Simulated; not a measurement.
A nudged elastic band was laid between two geometries of H4Si + HS (7 atoms, charge 0, multiplicity 2).

Computed with UKS B3LYP-D4/def2-mTZVP.

```yaml
movable_images: 7
climbing_image: yes
spring: 5.0 eV/Å²
optimiser: quadratic models (default)
start_path: through a guess of the saddle point
force_threshold: 0.05 eV/Å
iteration_limit: 60
end_points: relaxed
```

Initial state:

```xyz
7
Properties=species:S:1:pos:R:3
H 0.126 -0.155 -0.389
Si -0.314 -0.369 1.020
S 0.873 0.263 -2.686
H -0.485 -1.821 1.251
H -1.599 0.337 1.232
H 0.718 0.176 1.932
H 0.680 1.568 -2.359
```

Final state:

```xyz
7
Properties=species:S:1:pos:R:3
H 0.437 -0.031 -1.341
Si -0.396 -0.406 1.281
S 0.839 0.260 -2.610
H -0.554 -1.868 1.464
H -1.683 0.308 1.454
H 0.657 0.146 2.165
H 0.698 1.591 -2.412
```

(1) Which bonds break or form, and what moves?

(2) What energy profile does the band end with?

(3) What is the geometry of the highest image?

The band took 7 iterations and of the order of 120 core-seconds.

Results:

(1) Bonds broken: H1–Si2. Bonds formed: H1–S3. H4Si + HS becomes H2S + H3Si.

(2) It converged. The highest image is number 4 of 0 to 8, 5.3 kcal/mol above the first end and 1.6 kcal/mol above the last; the last end lies 3.7 kcal/mol above the first. A vibrational analysis at the climbing image gives one clearly imaginary mode, 384i cm⁻¹, and a faint second one (40i cm⁻¹) that may be numerical noise or a soft torsion: probably a first-order saddle point.

```
image  path coordinate (Å)  energy (kcal/mol)  H1–Si2 (Å)  H1–S3 (Å)
    0                 0.00                0.0        1.49       2.45
    1                 0.23                0.1        1.50       2.29
    2                 0.45                0.6        1.51       2.08
    3                 0.68                3.0        1.63       1.78
    4                 0.90                5.3        1.89       1.51
    5                 1.16                4.7        2.16       1.41
    6                 1.42                4.1        2.38       1.38
    7                 1.69                3.8        2.59       1.37
    8                 1.95                3.7        2.78       1.36
```

(3) 
```xyz
7
Properties=species:S:1:pos:R:3
H 0.248 -0.091 -0.823
Si -0.299 -0.328 0.973
S 0.677 0.134 -2.250
H -0.431 -1.792 1.154
H -1.597 0.362 1.155
H 0.744 0.239 1.858
H 0.658 1.476 -2.067
```

The run took 62 s on 2 threads of Arm Neoverse V2, on a shared host, peak memory 0.14 GiB.
